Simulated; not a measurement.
## Bulk modulus B0 of rock-salt ScN at several levels of theory

No measured value is used here.

| level (code) | value (GPa) | cell (Å³/atom) |
|---|---|---|
| LDA | 228 | 10.85 |
| PBE | 198 | 11.48 |
| rVV10 | 198 | 11.62 |
| r²SCAN-D4 | 217 | 11.27 |
| r²SCAN+rVV10 | 217 | 11.31 |
| B3LYP (VWN-RPA form) | 207 | 11.56 |
| PBE0 | 217 | 11.30 |
| r²SCAN0 | 225 | 11.28 |
| Hartree–Fock | 218 | 11.87 |

Each level is taken at its own relaxed cell. Cutoffs and k meshes differ between the levels. The program's density-functional and Hartree–Fock values are scalar-relativistic unless marked +SOC, with PAW data made under PBE.

The program is an electronic-structure code.
